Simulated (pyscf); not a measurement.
Four-centre exchange: AsH₃ + HO–AsH₂ -> HO–AsH₂ + AsH₃

Gas phase, singlet surface, charge 0. Bonds broken: As1–H7, O2–As6. Bonds formed: As1–O2, As6–H7. Structures and frequencies: ωB97X-D3(BJ)/def2-SVP in PySCF.

Transition state (Å):

```xyz
9

As    -1.4639    -0.1581    -0.6252
O      0.4088    -0.2904     0.0291
H     -1.4077     1.0879    -1.4975
H     -0.7828    -0.9923    -1.7584
H      0.9729    -1.0632    -0.1569
As     0.5582     0.8111     1.6876
H     -1.0333     0.9675     0.7722
H      1.7578    -0.1794     1.8443
H     -0.2632     0.0031     2.6855
```

One imaginary mode, 527i cm⁻¹; descent along it reached the two sides named.

```
bond    change  reactant side (Å)  saddle  product side
------  ------  -----------------  ------  ------------
As1–H7  breaks              1.515   1.845           3.6
O2–As6  breaks              1.804   1.996           3.0
As1–O2   forms                3.0   1.988         1.808
As6–H7   forms                3.9   1.843         1.515
```

Electronic energies relative to the separated reactants (kcal/mol):

```json
[
 {"level": "ωB97X-D3(BJ)/def2-TZVP", "barrier": "50.6", "reaction energy": "0.0", "reverse barrier": "50.6"},
 {"level": "PBE/def2-TZVP", "barrier": "41.6", "reaction energy": "0.0", "reverse barrier": "41.6"},
 {"level": "r²SCAN/def2-TZVP", "barrier": "45.0", "reaction energy": "0.0", "reverse barrier": "45.0"},
 {"level": "B3LYP-D3(BJ)/def2-TZVP", "barrier": "46.6", "reaction energy": "0.0", "reverse barrier": "46.6"},
 {"level": "PBE0-D3(BJ)/def2-TZVP", "barrier": "45.6", "reaction energy": "0.0", "reverse barrier": "45.6"},
 {"level": "M06-2X/def2-TZVP", "barrier": "48.7", "reaction energy": "0.0", "reverse barrier": "48.7"},
 {"level": "ωB97M-D3(BJ)/def2-TZVP", "barrier": "51.6", "reaction energy": "0.0", "reverse barrier": "51.6"},
 {"level": "HF/def2-TZVP", "barrier": "72.3", "reaction energy": "0.0", "reverse barrier": "72.3"}
]
```

With ωB97M-D3(BJ)/def2-TZVP energies and thermal terms (ideal gas, 1 atm, RRHO with modes under 100 cm⁻¹ raised to 100, one conformer, R ln 2 for chiral ones without a mode under 150 cm⁻¹), in kcal/mol:

| T (K) | ΔH‡ | ΔG‡ | ΔH | ΔG |
|---|---|---|---|---|
| 298 | 50.9 | 61.8 | 0.0 | 0.0 |
| 600 | 51.3 | 72.8 | 0.0 | 0.0 |
| 900 | 52.1 | 83.4 | 0.0 | 0.0 |
| 1200 | 52.8 | 93.7 | 0.0 | 0.0 |

The same reactants have a lower exit, to H₂As–AsH₂ + H₂O (barrier +37.0 kcal/mol at ωB97M-D3(BJ)/def2-TZVP, against +51.6 kcal/mol here). One saddle was located; it need not be the lowest between these sides. Elements up to Kr have no core potential and no relativistic terms here.
